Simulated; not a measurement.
Program: an electronic-structure code.

Input:

```yaml
crystal:
  periodic: [false, false, false]
  atoms:
    - { symbol: Si, position_ang: [0.492307, 0.0, -0.278211] }
    - { symbol: F, position_ang: [0.034643, 0.0, 1.30091] }
    - { symbol: H, position_ang: [1.992174, 0.0, -0.332327] }
    - { symbol: H, position_ang: [-0.052497, 1.234011, -0.936038] }
    - { symbol: H, position_ang: [-0.052497, -1.234011, -0.936038] }
    - { symbol: H, position_ang: [-3.05838, 0.0, 1.869049] }
    - { symbol: H, position_ang: [-2.29005, 0.0, 1.824154] }
basis:
  gaussian: { orbitals: def2-SVP }
hamiltonian:
  xc: pbe
  dispersion: d4
neb:
  order_check: false
  images: 0
  f_tol: 0.05
  max_iterations: 8
  final_atoms:
    - { symbol: Si, position_ang: [-0.2050091, 0.28393348, -0.36144792] }
    - { symbol: F, position_ang: [-0.61676197, -1.07420353, 2.30678993] }
    - { symbol: H, position_ang: [1.06679792, 0.56077559, 0.38063518] }
    - { symbol: H, position_ang: [-0.26170475, 1.12332702, -1.60717714] }
    - { symbol: H, position_ang: [-0.32077845, -1.16628341, -0.71990059] }
    - { symbol: H, position_ang: [-1.38404526, 0.68351204, 0.49749865] }
    - { symbol: H, position_ang: [-1.2127984, -0.4110612, 2.0151009] }
  initial_path:
    images:
      - { positions_ang: [[0.492307, 0.0, -0.278211], [0.034643, 0.0, 1.30091], [1.992174, 0.0, -0.332327], [-0.052497, 1.234011, -0.936038], [-0.052497, -1.234011, -0.936038], [-3.05838, 0.0, 1.869049], [-2.29005, 0.0, 1.824154]] }
      - { positions_ang: [[0.33759404, 0.0, -0.17354], [-0.02085987, 0.0, 1.52367], [1.80824369, 0.0, -0.33327349], [-0.24069153, 1.21980733, -0.79251547], [-0.24069153, -1.21980733, -0.79251547], [-2.59962742, 0.0, 1.39641031], [-1.97826737, 0.0, 1.68326312]] }
      - { positions_ang: [[0.18288108, 0.0, -0.06886901], [-0.07636274, 0.0, 1.74643], [1.62431339, 0.0, -0.33421998], [-0.42888607, 1.20560367, -0.64899294], [-0.42888607, -1.20560367, -0.64899294], [-2.14087485, 0.0, 0.92377162], [-1.66648475, 0.0, 1.54237224]] }
      - { positions_ang: [[0.02816813, 0.0, 0.03580199], [-0.13186561, 0.0, 1.96919], [1.44038308, 0.0, -0.33516647], [-0.6170806, 1.1914, -0.5054704], [-0.6170806, -1.1914, -0.5054704], [-1.68212227, 0.0, 0.45113292], [-1.35470212, 0.0, 1.40148136]] }
      - { positions_ang: [[-0.04955761, 0.09464449, -0.09661464], [-0.29349773, -0.35806784, 2.08172331], [1.3158547, 0.1869252, -0.09656592], [-0.49862198, 1.16870901, -0.87270598], [-0.51831322, -1.1830278, -0.57694713], [-1.58276327, 0.22783735, 0.46658816], [-1.30740088, -0.1370204, 1.6060212]] }
      - { positions_ang: [[-0.12728336, 0.18928899, -0.22903128], [-0.45512985, -0.71613569, 2.19425662], [1.19132631, 0.3738504, 0.14203463], [-0.38016337, 1.14601802, -1.23994156], [-0.41954583, -1.17465561, -0.64842386], [-1.48340426, 0.45567469, 0.4820434], [-1.26009964, -0.2740408, 1.81056105]] }
      - { positions_ang: [[-0.2050091, 0.28393348, -0.36144792], [-0.61676197, -1.07420353, 2.30678993], [1.06679792, 0.56077559, 0.38063518], [-0.26170475, 1.12332702, -1.60717714], [-0.32077845, -1.16628341, -0.71990059], [-1.38404526, 0.68351204, 0.49749865], [-1.2127984, -0.4110612, 2.0151009]] }
```

Launched with:

```bash
$ dft run input.yaml --threads 1 --pin off --max-ram 2048MiB --backend cpu --events-out ev --progress --plain --runs-dir out
```

Problem. Does this input run?

Solution. The input was rejected before any iteration.

```
Error: 2 input errors — fix all and re-run
  1. invalid value for `neb.images`: must be ≥ 1; got 0
  2. invalid value for `neb.initial_path`: its number of entries is 7 where neb.images is 0 — a listed band holds both endpoints and every movable image in path order, neb.images + 2 = 2 entries, and is never re-spaced: set neb.images to 5, or list 2 entries
```

Timing: the PBE-D4/def2-SVP path search behind this (7 atoms in its input) lasted 0.03 s of wall time on one thread of Intel Xeon 6975P-C (Granite Rapids). The host was shared, and the program was a development build.
